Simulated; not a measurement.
Nudged elastic band run: CH5NS2

Input:

```yaml
crystal:
  periodic: [false, false, false]
  atoms:
    - { symbol: "N", position_ang: [-0.771618, 1.17149, -0.112374] }
    - { symbol: C, position_ang: [0.294417, 0.448715, -0.697269] }
    - { symbol: S, position_ang: [0.201564, -1.415547, -0.655453] }
    - { symbol: S, position_ang: [-0.032624, -1.739906, 1.372356] }
    - { symbol: H, position_ang: [-1.664662, 0.92819, -0.535893] }
    - { symbol: H, position_ang: [-0.838472, 0.970443, 0.884744] }
    - { symbol: H, position_ang: [1.249329, 0.727356, -0.227071] }
    - { symbol: H, position_ang: [0.375304, 0.655171, -1.777605] }
    - { symbol: H, position_ang: [1.275263, -1.792312, 1.731364] }
basis:
  gaussian: { orbitals: def2-SVP }
hamiltonian:
  xc: pbe0
  dispersion: d4
neb:
  order_check: false
  images: 5
  f_tol: 0.05
  max_iterations: 60
  final_atoms:
    - { symbol: "N", position_ang: [-0.45294744, 1.02609673, -0.20092693] }
    - { symbol: C, position_ang: [0.20591579, 0.02805943, -1.08919184] }
    - { symbol: S, position_ang: [-0.3696965, -1.49141914, -0.74096375] }
    - { symbol: S, position_ang: [-0.01453008, -1.67987192, 1.55424514] }
    - { symbol: H, position_ang: [-1.46422776, 1.03397927, -0.37350686] }
    - { symbol: H, position_ang: [-0.33024808, 0.69731691, 0.79169879] }
    - { symbol: H, position_ang: [-0.09102555, 1.97896077, -0.30281568] }
    - { symbol: H, position_ang: [1.28565525, 0.2272969, -1.09919075] }
    - { symbol: H, position_ang: [1.31960537, -1.86681895, 1.44345088] }
  initial_path:
    images:
      - { positions_ang: [[-0.771618, 1.17149, -0.112374], [0.294417, 0.448715, -0.697269], [0.201564, -1.415547, -0.655453], [-0.032624, -1.739906, 1.372356], [-1.664662, 0.92819, -0.535893], [-0.838472, 0.970443, 0.884744], [1.249329, 0.727356, -0.227071], [0.375304, 0.655171, -1.777605], [1.275263, -1.792312, 1.731364]] }
      - { positions_ang: [[-0.70009272, 1.15020175, -0.11696809], [0.32537408, 0.39603973, -0.71599106], [0.10070989, -1.42638954, -0.63007113], [-0.00523952, -1.73275951, 1.40331317], [-1.6106091, 0.93023488, -0.55052295], [-0.79133161, 0.93908015, 0.86742466], [1.07668318, 0.9496994, -0.19017555], [0.41667533, 0.61485509, -1.79496831], [1.27633148, -1.86736194, 1.71075826]] }
      - { positions_ang: [[-0.62856744, 1.12891349, -0.12156218], [0.35633115, 0.34336445, -0.73471312], [-0.00014421, -1.43723208, -0.60468927], [0.02214496, -1.72561302, 1.43427034], [-1.55655621, 0.93227975, -0.56515289], [-0.74419123, 0.9077173, 0.85010532], [0.90403737, 1.17204279, -0.1532801], [0.45804665, 0.57453919, -1.81233162], [1.27739995, -1.94241187, 1.69015252]] }
      - { positions_ang: [[-0.55704215, 1.10762524, -0.12615626], [0.38728823, 0.29068918, -0.75343518], [-0.10099832, -1.44807462, -0.5793074], [0.04952944, -1.71846653, 1.46522751], [-1.50250331, 0.93432463, -0.57978284], [-0.69705084, 0.87635445, 0.83278599], [0.73139155, 1.39438619, -0.11638465], [0.49941798, 0.53422328, -1.82969493], [1.27846843, -2.01746181, 1.66954677]] }
      - { positions_ang: [[-0.52234392, 1.08044907, -0.15107982], [0.32683075, 0.20314593, -0.86535407], [-0.19056438, -1.4625228, -0.63319285], [0.02817627, -1.70560166, 1.49490005], [-1.4897448, 0.96754284, -0.51102418], [-0.57478325, 0.81667527, 0.81909025], [0.45725252, 1.58924438, -0.17852833], [0.76149707, 0.43191449, -1.58619354], [1.29218074, -1.96724752, 1.59418147]] }
      - { positions_ang: [[-0.48764568, 1.0532729, -0.17600337], [0.26637327, 0.11560268, -0.97727295], [-0.28013044, -1.47697097, -0.6870783], [0.00682309, -1.69273679, 1.5245726], [-1.47698628, 1.00076106, -0.44226552], [-0.45251567, 0.75699609, 0.80539452], [0.18311348, 1.78410257, -0.240672], [1.02357616, 0.32960569, -1.34269214], [1.30589306, -1.91703324, 1.51881618]] }
      - { positions_ang: [[-0.45294744, 1.02609673, -0.20092693], [0.20591579, 0.02805943, -1.08919184], [-0.3696965, -1.49141914, -0.74096375], [-0.01453008, -1.67987192, 1.55424514], [-1.46422776, 1.03397927, -0.37350686], [-0.33024808, 0.69731691, 0.79169879], [-0.09102555, 1.97896077, -0.30281568], [1.28565525, 0.2272969, -1.09919075], [1.31960537, -1.86681895, 1.44345088]] }
```

Launched with:

```bash
$ dft run input.yaml --threads 2 --pin off --max-ram 3072MiB --backend cpu --events-out ev --progress --plain --runs-dir out
```

Output, in part (warnings, iteration lines, the closing report on the highest movable image, with atoms numbered from 0):

```
NEB end point (image 0): max|allowed force component| = 1.533e-2 eV/Å (the criterion of neb.relax_end_points is 1.000e-2)
NEB end point (image 6): max|allowed force component| = 6.185e-3 eV/Å (the criterion of neb.relax_end_points is 1.000e-2)
NEB iter   1: max|band force component| = 1.399e1 eV/Å  barrier→ = 5.2417 eV  barrier← = 3.3554 eV  Δτ_max = 0.1915 Å  (187 SCF iters)
NEB iter   2: max|band force component| = 2.705e0 eV/Å  barrier→ = 3.4455 eV  barrier← = 1.5593 eV  Δτ_max = 0.2000 Å  (149 SCF iters)
NEB iter   3: max|band force component| = 1.186e0 eV/Å  barrier→ = 3.3494 eV  barrier← = 1.4632 eV  Δτ_max = 0.2000 Å  (149 SCF iters)
NEB iter   4: max|band force component| = 2.375e0 eV/Å  barrier→ = 3.7903 eV  barrier← = 1.9041 eV  Δτ_max = 0.0994 Å  (150 SCF iters)
NEB iter   5: max|band force component| = 2.022e0 eV/Å  barrier→ = 3.6299 eV  barrier← = 1.7437 eV  Δτ_max = 0.0997 Å  (147 SCF iters)
NEB iter   6: max|band force component| = 1.112e0 eV/Å  barrier→ = 3.4637 eV  barrier← = 1.5775 eV  Δτ_max = 0.0994 Å  (147 SCF iters)
NEB iter   7: max|band force component| = 1.172e0 eV/Å  barrier→ = 3.3674 eV  barrier← = 1.4812 eV  Δτ_max = 0.0504 Å  (143 SCF iters)
NEB iter   8: max|band force component| = 7.382e-1 eV/Å  barrier→ = 3.2731 eV  barrier← = 1.3869 eV  Δτ_max = 0.0500 Å  (150 SCF iters)
NEB iter   9: max|band force component| = 6.219e-1 eV/Å  barrier→ = 3.2268 eV  barrier← = 1.3405 eV  Δτ_max = 0.0495 Å  (144 SCF iters)
NEB iter  10: max|band force component| = 6.101e-1 eV/Å  barrier→ = 3.1742 eV  barrier← = 1.2880 eV  Δτ_max = 0.0502 Å  (142 SCF iters)
NEB iter  11: max|band force component| = 9.074e-1 eV/Å  barrier→ = 3.1160 eV  barrier← = 1.2298 eV  CI = image 3  Δτ_max = 0.0497 Å  (147 SCF iters)
NEB iter  12: max|band force component| = 1.256e0 eV/Å  barrier→ = 3.2193 eV  barrier← = 1.3331 eV  CI = image 3  Δτ_max = 0.0990 Å  (137 SCF iters)
NEB iter  13: max|band force component| = 9.339e-1 eV/Å  barrier→ = 3.4078 eV  barrier← = 1.5216 eV  CI = image 3  Δτ_max = 0.1979 Å  (143 SCF iters)
NEB iter  14: max|band force component| = 1.383e0 eV/Å  barrier→ = 3.4738 eV  barrier← = 1.5876 eV  CI = image 3  Δτ_max = 0.1002 Å  (146 SCF iters)
NEB iter  15: max|band force component| = 3.500e-1 eV/Å  barrier→ = 3.3996 eV  barrier← = 1.5134 eV  CI = image 3  Δτ_max = 0.0849 Å  (148 SCF iters)
NEB iter  16: max|band force component| = 2.898e-1 eV/Å  barrier→ = 3.3903 eV  barrier← = 1.5040 eV  CI = image 3  Δτ_max = 0.0451 Å  (146 SCF iters)
NEB iter  17: max|band force component| = 1.930e-1 eV/Å  barrier→ = 3.3862 eV  barrier← = 1.5000 eV  CI = image 3  Δτ_max = 0.0797 Å  (143 SCF iters)
NEB iter  18: max|band force component| = 3.213e-1 eV/Å  barrier→ = 3.3835 eV  barrier← = 1.4973 eV  CI = image 3  Δτ_max = 0.0396 Å  (147 SCF iters)
NEB iter  19: max|band force component| = 1.327e-1 eV/Å  barrier→ = 3.3810 eV  barrier← = 1.4948 eV  CI = image 3  Δτ_max = 0.0398 Å  (142 SCF iters)
NEB iter  20: max|band force component| = 1.369e-1 eV/Å  barrier→ = 3.3796 eV  barrier← = 1.4934 eV  CI = image 3  Δτ_max = 0.0199 Å  (141 SCF iters)
NEB iter  21: max|band force component| = 9.409e-2 eV/Å  barrier→ = 3.3786 eV  barrier← = 1.4924 eV  CI = image 3  Δτ_max = 0.0199 Å  (140 SCF iters)
NEB iter  22: max|band force component| = 8.833e-2 eV/Å  barrier→ = 3.3775 eV  barrier← = 1.4912 eV  CI = image 3  Δτ_max = 0.0199 Å  (138 SCF iters)
NEB iter  23: max|band force component| = 7.016e-2 eV/Å  barrier→ = 3.3764 eV  barrier← = 1.4902 eV  CI = image 3  Δτ_max = 0.0199 Å  (135 SCF iters)
NEB iter  24: max|band force component| = 6.270e-2 eV/Å  barrier→ = 3.3754 eV  barrier← = 1.4892 eV  CI = image 3  Δτ_max = 0.0398 Å  (137 SCF iters)
NEB iter  25: max|band force component| = 7.412e-2 eV/Å  barrier→ = 3.3740 eV  barrier← = 1.4877 eV  CI = image 3  Δτ_max = 0.0399 Å  (147 SCF iters)
NEB iter  26: max|band force component| = 2.727e-1 eV/Å  barrier→ = 3.3733 eV  barrier← = 1.4871 eV  CI = image 3  Δτ_max = 0.0199 Å  (143 SCF iters)
NEB iter  27: max|band force component| = 7.048e-2 eV/Å  barrier→ = 3.3733 eV  barrier← = 1.4870 eV  CI = image 3  Δτ_max = 0.0398 Å  (142 SCF iters)
NEB iter  28: max|band force component| = 8.315e-2 eV/Å  barrier→ = 3.3727 eV  barrier← = 1.4865 eV  CI = image 3  Δτ_max = 0.0398 Å  (140 SCF iters)
NEB iter  29: max|band force component| = 9.846e-2 eV/Å  barrier→ = 3.3726 eV  barrier← = 1.4863 eV  CI = image 3  Δτ_max = 0.0795 Å  (127 SCF iters)
NEB iter  30: max|band force component| = 1.305e-1 eV/Å  barrier→ = 3.3725 eV  barrier← = 1.4863 eV  CI = image 3  Δτ_max = 0.0795 Å  (125 SCF iters)
NEB iter  31: max|band force component| = 1.508e-1 eV/Å  barrier→ = 3.3725 eV  barrier← = 1.4862 eV  CI = image 3  Δτ_max = 0.0796 Å  (123 SCF iters)
NEB iter  32: max|band force component| = 1.610e-1 eV/Å  barrier→ = 3.3725 eV  barrier← = 1.4862 eV  CI = image 3  Δτ_max = 0.0795 Å  (124 SCF iters)
NEB iter  33: max|band force component| = 1.718e-1 eV/Å  barrier→ = 3.3724 eV  barrier← = 1.4862 eV  CI = image 3  Δτ_max = 0.0398 Å  (124 SCF iters)
NEB iter  34: max|band force component| = 1.468e-1 eV/Å  barrier→ = 3.3724 eV  barrier← = 1.4862 eV  CI = image 3  Δτ_max = 0.0398 Å  (127 SCF iters)
NEB iter  35: max|band force component| = 1.524e-1 eV/Å  barrier→ = 3.3724 eV  barrier← = 1.4861 eV  CI = image 3  Δτ_max = 0.0398 Å  (125 SCF iters)
NEB iter  36: max|band force component| = 1.528e-1 eV/Å  barrier→ = 3.3724 eV  barrier← = 1.4861 eV  CI = image 3  Δτ_max = 0.0793 Å  (126 SCF iters)
NEB iter  37: max|band force component| = 1.385e-1 eV/Å  barrier→ = 3.3724 eV  barrier← = 1.4861 eV  CI = image 3  Δτ_max = 0.1166 Å  (124 SCF iters)
NEB iter  38: max|band force component| = 9.667e-2 eV/Å  barrier→ = 3.3723 eV  barrier← = 1.4861 eV  CI = image 3  Δτ_max = 0.0700 Å  (125 SCF iters)
NEB iter  39: max|band force component| = 7.991e-2 eV/Å  barrier→ = 3.3723 eV  barrier← = 1.4861 eV  CI = image 3  Δτ_max = 0.0259 Å  (119 SCF iters)
NEB iter  40: max|band force component| = 9.420e-2 eV/Å  barrier→ = 3.3723 eV  barrier← = 1.4861 eV  CI = image 3  Δτ_max = 0.0109 Å  (121 SCF iters)
NEB iter  41: max|band force component| = 4.737e-2 eV/Å  barrier→ = 3.3723 eV  barrier← = 1.4861 eV  CI = image 3  Δτ_max = 0.0000 Å  (247 SCF iters)
Total energy: -24256.73259311 eV, -891.4184809928 hartree
Atom 0 at    -0.698018     1.280891    -0.216827 Å, force    -0.002905    -0.000527     0.003143 eV/Å
Atom 1 at     0.282195     0.103759    -0.599283 Å, force     0.002100    -0.000981     0.000700 eV/Å
Atom 2 at    -0.261807    -1.483614    -0.247828 Å, force    -0.003135     0.001064    -0.002247 eV/Å
Atom 3 at     0.494473    -1.947486     1.689507 Å, force     0.002119     0.001597    -0.001419 eV/Å
Atom 4 at    -1.198054     1.762497    -0.968374 Å, force     0.001621     0.000105    -0.000288 eV/Å
Atom 5 at    -1.306281     0.990552     0.546887 Å, force    -0.001193    -0.000063    -0.000575 eV/Å
Atom 6 at     0.405537     1.309359     0.097323 Å, force     0.000930    -0.000096    -0.001139 eV/Å
Atom 7 at     0.637338     0.269810    -1.620983 Å, force     0.000284    -0.000881     0.000292 eV/Å
Atom 8 at     1.733118    -2.332168     1.302377 Å, force     0.000179    -0.000219     0.001533 eV/Å
Dipole moment:    -0.248039     0.756089    -0.251841 e Å
```

It converged. The profile has 2 maxima (images 3, 5) with wells between them (image 4): this band takes more than one step, which may be the mechanism or a detour left from its start path. Neighbouring images differ by up to 3.0 eV, so the band resolves the path poorly. A vibrational analysis at the climbing image gives one clearly imaginary mode, 1547i cm⁻¹: a first-order saddle point. The orbitals stay closed-shell, which can raise the energy where a bond breaks towards radicals; this wasn't checked here.

Final band (atoms are numbered from 1 in the order of the input):

```json
{"image": "0", "path coordinate (Å)": "0.00", "energy (eV)": "0.00", "C2–H7 (Å)": "1.10", "N1–H7 (Å)": "2.07"}
{"image": "1", "path coordinate (Å)": "0.92", "energy (eV)": "0.05", "C2–H7 (Å)": "1.10", "N1–H7 (Å)": "2.08"}
{"image": "2", "path coordinate (Å)": "1.84", "energy (eV)": "0.42", "C2–H7 (Å)": "1.09", "N1–H7 (Å)": "1.92"}
{"image": "3", "path coordinate (Å)": "2.76", "energy (eV)": "3.37", "C2–H7 (Å)": "1.40", "N1–H7 (Å)": "1.15"}
{"image": "4", "path coordinate (Å)": "4.30", "energy (eV)": "1.90", "C2–H7 (Å)": "2.10", "N1–H7 (Å)": "1.04"}
{"image": "5", "path coordinate (Å)": "5.83", "energy (eV)": "2.05", "C2–H7 (Å)": "2.14", "N1–H7 (Å)": "1.03"}
{"image": "6", "path coordinate (Å)": "7.37", "energy (eV)": "1.89", "C2–H7 (Å)": "2.12", "N1–H7 (Å)": "1.02"}
```

The run took 6.4 min on 2 threads of Arm Neoverse V1 (shared host), peak memory 0.18 GiB.
